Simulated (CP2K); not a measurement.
# C3H3ClO (SMILES CC(Cl)=C=O): GFN1-xTB

Aim: the energy difference between two shapes of C3H3ClO at GFN1-xTB, from 2 runs. 

Program for the calculation: CP2K 2026.2.

1 further run of the same task is left out (set aside as unsound or not needed).

**1. The system as given**

C3H3ClO: 8 atoms, total charge 0, spin state singlet. SMILES: `CC(Cl)=C=O`. The coordinates come from a GFN2-xTB relaxation.

Bond lengths: C1–C2 1.496 Å, C2–Cl3 1.757 Å, C2–C4 1.298 Å, C4–O5 1.165 Å, C1–H6 1.089 Å, C1–H7 1.087 Å, C1–H8 1.089 Å. Angles: C1–C2–Cl3 117.2°, C1–C2–C4 126.7°, Cl3–C2–C4 116.0°, C2–C4–O5 179.6°, C2–C1–H6 110.1°, C2–C1–H7 109.7°, C2–C1–H8 110.1°, H6–C1–H7 109.2°, H6–C1–H8 108.5°, H7–C1–H8 109.1°.

**2. Energy and gradient at GFN1-xTB**

Input file molecule.inp:

```
&GLOBAL
   PROJECT molecule
   RUN_TYPE ENERGY_FORCE
   PRINT_LEVEL MEDIUM
&END GLOBAL

&FORCE_EVAL
   METHOD Quickstep
   &DFT
      &QS
         METHOD XTB
         EPS_DEFAULT 1.0E-10
         &XTB
            GFN_TYPE TBLITE
            &TBLITE
               METHOD GFN1
            &END TBLITE
            CHECK_ATOMIC_CHARGES F
         &END XTB
      &END QS
      &POISSON
         PERIODIC NONE
         POISSON_SOLVER ANALYTIC
      &END POISSON
      &SCF
         SCF_GUESS ATOMIC
         EPS_SCF 1.0E-07
         MAX_SCF 150
         ADDED_MOS 8
         &DIAGONALIZATION
            ALGORITHM STANDARD
         &END DIAGONALIZATION
         &MIXING
            METHOD DIRECT_P_MIXING
            ALPHA 0.4
         &END MIXING
      &END SCF
      &PRINT
         &MOMENTS
            PERIODIC F
            REFERENCE COM
            MAX_MOMENT 1
         &END MOMENTS
         &MO ON
            ENERGIES T
            OCCUPATION_NUMBERS T
            NDIGITS 6
            &EACH
               QS_SCF 0
            &END EACH
            ADD_LAST NUMERIC
         &END MO
         &HIRSHFELD OFF
         &END HIRSHFELD
      &END PRINT
   &END DFT
   &SUBSYS
      &CELL
         ABC 19.4 19.3 19.4
         PERIODIC NONE
      &END CELL
      &COORD
         SCALED T
         C    0.45411572   0.46788523   0.53597216
         C    0.51456263   0.51146865   0.51563505
         Cl   0.58706418   0.50945881   0.56985155
         C    0.51930490   0.55093964   0.46167216
         O    0.52392964   0.58649611   0.41338711
         H    0.43544098   0.48337539   0.58661289
         H    0.41293582   0.47410181   0.49850722
         H    0.46900232   0.41350389   0.53820103
      &END COORD
   &END SUBSYS
   &PRINT
      &FORCES ON
      &END FORCES
   &END PRINT
&END FORCE_EVAL
```

Started as:

```
OMP_NUM_THREADS=1 cp2k.psmp -i molecule.inp -o molecule.out
```

Standard output:

```text
CP2K| version string:                                       CP2K version 2026.2
[...]
 GLOBAL| Method name                                                        CP2K
[...]
 GLOBAL| Run type                                                   ENERGY_FORCE
[...]
                             - Atoms:                                          8
[...]
                             - Spherical basis functions:                     31
[...]
 Number of electrons:                                                         28
[...]
  *** SCF run converged in    16 steps ***
[...]
  Fermi energy:                                                -0.34958940720116
[...]
 TB_DIPOLE| Moment [Debye]         -1.36187035      -1.51521619       1.24413658
 TB_DIPOLE| Derivative [a.u.]       0.00000000       0.00000000       0.00000000
[...]
 ENERGY| Total FORCE_EVAL ( QS ) energy [hartree]            -16.861047056873623
 FORCES| Atomic forces [hartree/bohr]
 FORCES|   Atom     x               y               z               |f|
 FORCES|      1 -9.43717430E-04 -4.90486358E-04 -4.69279176E-04   1.16249834E-03
 FORCES|      2  8.11327128E-03  2.15022219E-03  2.65317580E-03   8.80272504E-03
 FORCES|      3 -3.19113379E-03  2.44272886E-04 -2.62985320E-03   4.14235826E-03
 FORCES|      4 -1.27138191E-03 -9.11471213E-04  4.51601456E-04   1.62823082E-03
 FORCES|      5  5.07953838E-05  1.48042265E-04 -1.83085305E-04   2.40867001E-04
 FORCES|      6 -7.95313716E-04  3.19235703E-04  1.25428369E-03   1.51909938E-03
 FORCES|      7 -1.98280049E-03 -1.68598118E-04 -1.09215283E-03   2.26996056E-03
 FORCES|      8  2.02806787E-05 -1.29121736E-03  1.53095598E-05   1.29146737E-03
 FORCES| Sum    -1.47492153E-16  1.72604986E-16  2.35698776E-16
 FORCES| Total atomic force                                       3.27261867E-16
[...]
```

Wall time 1.1 s (1 thread of Intel Xeon Platinum 8488C (Sapphire Rapids), shared host); peak memory 0.19 GiB.

**3. The distorted shape at the same level**

Input file molecule.inp:

```
&GLOBAL
  PROJECT molecule
  RUN_TYPE ENERGY_FORCE
  PRINT_LEVEL MEDIUM
&END GLOBAL

&FORCE_EVAL
  METHOD QUICKSTEP
  &DFT
    ! Quickstep
    &QS
      METHOD XTB
      EPS_DEFAULT 1.0E-10
      &XTB
        GFN_TYPE TBLITE
        &TBLITE
          METHOD GFN1
        &END TBLITE
        CHECK_ATOMIC_CHARGES F
      &END XTB
    &END QS
    &POISSON
      PERIODIC NONE
      POISSON_SOLVER ANALYTIC
    &END POISSON
    ! self-consistent field
    &SCF
      SCF_GUESS ATOMIC
      EPS_SCF 1.0E-07
      MAX_SCF 150
      ADDED_MOS 8
      &DIAGONALIZATION
        ALGORITHM STANDARD
      &END DIAGONALIZATION
      &MIXING
        METHOD DIRECT_P_MIXING
        ALPHA 0.4
      &END MIXING
    &END SCF
    ! extra output
    &PRINT
      &MOMENTS
        PERIODIC F
        REFERENCE COM
        MAX_MOMENT 1
      &END MOMENTS
      &MO ON
        ENERGIES T
        OCCUPATION_NUMBERS T
        NDIGITS 6
        &EACH
          QS_SCF 0
        &END EACH
        ADD_LAST NUMERIC
      &END MO
      &HIRSHFELD OFF
      &END HIRSHFELD
    &END PRINT
  &END DFT
  ! atoms, cell and kinds
  &SUBSYS
    &CELL
      ABC 19.4 19.3 19.4
      PERIODIC NONE
    &END CELL
    &COORD
      SCALED T
      C    0.44920214   0.46738560   0.53346358
      C    0.51217111   0.51575472   0.50981487
      Cl   0.58779322   0.50026803   0.56327353
      C    0.51386941   0.55525150   0.45821704
      O    0.51932363   0.58579570   0.41161466
      H    0.42909631   0.48745321   0.58838534
      H    0.41220678   0.48077238   0.49816472
      H    0.46196291   0.41420430   0.54543631
    &END COORD
  &END SUBSYS
  &PRINT
    &FORCES ON
    &END FORCES
  &END PRINT
&END FORCE_EVAL
```

Started as:

```
OMP_NUM_THREADS=1 cp2k.psmp -i molecule.inp > molecule.out 2>&1
```

Standard output:

```text
CP2K| version string:                                       CP2K version 2026.2
[...]
 GLOBAL| Method name                                                        CP2K
[...]
 GLOBAL| Run type                                                   ENERGY_FORCE
[...]
                             - Atoms:                                          8
[...]
                             - Spherical basis functions:                     31
[...]
 Number of electrons:                                                         28
[...]
  *** SCF run converged in    14 steps ***
[...]
  Fermi energy:                                                -0.34176975011203
[...]
 TB_DIPOLE| Moment [Debye]         -1.46056597      -0.87629222       0.64243920
 TB_DIPOLE| Derivative [a.u.]       0.00000000       0.00000000       0.00000000
[...]
 ENERGY| Total FORCE_EVAL ( QS ) energy [hartree]            -16.821704458015471
 FORCES| Atomic forces [hartree/bohr]
 FORCES|   Atom     x               y               z               |f|
 FORCES|      1  3.94216661E-02  5.31839786E-02  6.86079221E-02   9.53396576E-02
 FORCES|      2 -8.47274786E-03 -7.76560519E-02  8.43270163E-02   1.14949100E-01
 FORCES|      3 -1.94347648E-02  1.02849752E-02 -1.81149936E-02   2.84893628E-02
 FORCES|      4 -6.83865793E-03 -8.56623887E-02  1.23745728E-01   1.50657948E-01
 FORCES|      5  1.43266919E-02  1.17685620E-01 -1.69391185E-01   2.06757183E-01
 FORCES|      6  1.63173163E-02 -9.39175174E-03 -4.16692132E-02   4.57250822E-02
 FORCES|      7 -3.93100052E-02 -6.19495801E-03 -3.14761155E-02   5.07385441E-02
 FORCES|      8  3.99050156E-03 -2.24942327E-03 -1.60291592E-02   1.66708714E-02
 FORCES| Sum    -6.33174069E-17  4.25007252E-17 -7.28583860E-16
 FORCES| Total atomic force                                       7.32563886E-16
[...]
```

Run time: 1.1 s. Hardware: 1 thread of Intel Xeon Platinum 8488C (Sapphire Rapids), shared host; peak memory 0.19 GiB.

**4. Outcome**

At GFN1-xTB:

```
                                                  quantity         value
                                 first shape: total energy  -16.86105 Eh
    first shape: dipole moment (from atomic charges alone)        2.39 D
                                  first shape: HOMO energy     -11.29 eV
                                  first shape: LUMO energy      -8.62 eV
                                first shape: HOMO–LUMO gap       2.67 eV
                     first shape: largest force on an atom    0.453 eV/Å
                             distorted shape: total energy  -16.82170 Eh
distorted shape: dipole moment (from atomic charges alone)        1.82 D
                              distorted shape: HOMO energy     -11.27 eV
                              distorted shape: LUMO energy      -8.40 eV
                            distorted shape: HOMO–LUMO gap       2.86 eV
                 distorted shape: largest force on an atom   10.632 eV/Å
                    energy change with the atoms displaced      1.071 eV
```

What this shows: With the atoms displaced the energy rises by 1.07 eV (25 kcal/mol). The first shape isn't relaxed at this level, so the change isn't measured from a minimum. The largest force (first shape) is 0.45 eV/Å: the shape isn't a stationary point for this species at this level. The dipole (first shape) comes from point charges on the atoms alone, without atomic dipoles, so it is partial. The dipole (distorted shape) comes from point charges on the atoms alone, without atomic dipoles, so it is partial.
